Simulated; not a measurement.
# HCSi, doublet: the ladder up to UCCSDT(Q)

Geometry: a point of a stretch scan, not a stationary point.

```xyz
3

Si    0.0000    0.0000    1.4493
C     0.0000    0.0000   -0.2331
H     0.0000    0.0000   -1.2162
```

Basis cc-pVDZ. Correlated methods freeze the noble-gas cores, which leaves 9 electrons in 31 orbitals. Prefix R: restricted or restricted open-shell reference; prefix U: unrestricted. Active spaces: valence = (9e, 9o) chosen from the atoms' valence shells; pair = (3e, 3o) about the gap.

Full CI isn't at hand for all of this; UCCSDT(Q) serves as the reference, and is uncertain by about the last step of the cluster series. The frozen core follows each run's orbitals, which can shift R against U totals by a few meV.

Unrestricted rows (U) aren't spin-pure: their determinants' ⟨S²⟩ exceeds S(S+1) by up to 0.33, so they mix in states of higher spin. For open shells CISD is restricted-active-space CI with the open shells as a complete middle space.

```
UHF ⟨S²⟩                          : 1.076
T1 diagnostic (RCCSD)             : 0.0234
largest doubles amplitude (RCCSD) : 0.125
T1 diagnostic (UCCSD)             : 0.0709
```

| level | E − E(UCCSDT(Q)) (kJ/mol) | share of correlation (%) | wall time |
| --- | --- | --- | --- |
| RHF | 594.5 | 0.00 | – |
| UHF | 575.8 | 3.14 | – |
| RMP2 | 104.5 | 82.42 | – |
| UMP2 | 139.8 | 76.49 | – |
| CISD | 71.6 | 87.96 | 1.2 s |
| RCCSD | 29.8 | 94.98 | – |
| UCCSD | 29.9 | 94.97 | – |
| RCCSD(T) | 5.9 | 99.01 | 2.4 s |
| UCCSD(T) | 7.4 | 98.76 | 5.5 s |
| BCCD(T) | 6.0 | 98.98 | 1.9 s |
| RCCSDT | 2.5 | 99.58 | – |
| UCCSDT | 2.3 | 99.61 | – |
| RCCSDT(Q) | 0.3 | 99.95 | 9 s |
| CASSCF (pair space) | 530.9 | 10.70 | – |
| NEVPT2 (pair space) | 98.5 | 83.43 | 0.99 s |
| MRCISD (pair space) | 56.6 | 90.48 | – |
| MRCISD+Q (pair space) | 7.0 | 98.83 | 1.4 s |
| CASSCF (valence space) | 339.3 | 42.93 | – |
| NEVPT2 (valence space) | 82.3 | 86.15 | 3.6 s |
| MRCISD (valence space) | 21.8 | 96.33 | – |
| MRCISD+Q (valence space) | 1.8 | 99.70 | 5.5 s |

The correlation energy at UCCSDT(Q), counted from RHF, is -6.162 eV. That run took 13 s on 1 thread of Arm Neoverse V1, shared host.

Times hold each run's SCF and search for its determinant on a shared host, so for small cases they say little of a method's own cost; they ran on 1 thread of Arm Neoverse V1.

Natural occupations of CASSCF (valence space) about the gap: 1.983 1.980 1.955 1.920 0.987 0.083 0.050 0.026 0.016; effectively unpaired electrons, Σ n²(2−n)², 1.07.
